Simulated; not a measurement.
System: BH, charge 0, multiplicity 1. 
Geometry from a B3LYP-D3(BJ)/def2-TZVP optimisation:
```
B
H 1 1.2331
```
Charge 0, spin multiplicity 1.

Basis-set convergence of Hartree-Fock and CCSD correlation energies (hartree) with the program. Valence correlation only, unless marked. No spin-orbit coupling. No relativistic terms.

The Hartree-Fock reference is unstable (checked in the largest basis), which strains HF and MP2. 

| basis | functions | E(HF) | E(corr, CCSD) |
|---|---|---|---|
| cc-pVDZ | 19 | -25.12533 | -0.08797 |
| cc-pVTZ | 44 | -25.12993 | -0.09865 |
| cc-pVQZ | 85 | -25.13129 | -0.10156 |
| cc-pV5Z | 146 | -25.13155 | -0.10238 |

Extrapolating the two largest sets (X = 4 and 5) as X^-3: E(corr) = (125·(-0.10238) - 64·(-0.10156))/61 = -0.1032 Eh, an estimate of the basis-set limit. The largest set recovers 99.2 % of it, the smallest 85.2 %.
